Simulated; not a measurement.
Reactions of `ClC=C1C=C1`.

Program: an electronic-structure code. Geometries: PBE0-D4/def2-TZVP. ΔE: electronic, gas phase. CCSD(T)/CBS is the MP2 limit (def2-TZVPP, def2-QZVPP) plus CCSD(T) − MP2 in def2-TZVPP, frozen cores. This one scheme is used for every species, atoms too. DFT in def2-TZVPP. Open shells (•) are unrestricted, without spin–orbit coupling. Spin–orbit coupling would lower the free atoms: a little for C, Cl.

```tsv
reaction	ωB97X-V (eV)	HF/CBS(def2) (eV)
`ClC=C1C=C1` → 4 C• + Cl• + 3 H•	35.14	24.88
`ClC=C1C=C1` → `ClC1=CC=C1`	0.52	0.72
`ClC=C1C=C1` → `C=C1C=C1Cl`	0.02	0.08
`ClC=C1C=C1` + H₂ → `C=C1C=C1` + HCl	-0.81	-1.03
```

Problem. Give the CCSD(T)/CBS values in the same order. (An estimate is asked.)

Solution. Computed: 34.92, 0.29, 0.02, -0.83 eV.

Largest T1 diagnostic: 0.013, for `C=C1C=C1`.

Wall-clock times of runs on species here: PBE0-D4/def2-TZVP vibrational analysis (6 runs), 0.15 s to 2.4 min each. They ran on 2 threads of Arm Neoverse V1 or Arm Neoverse V2 (where recorded). Some shared hosts; development build.
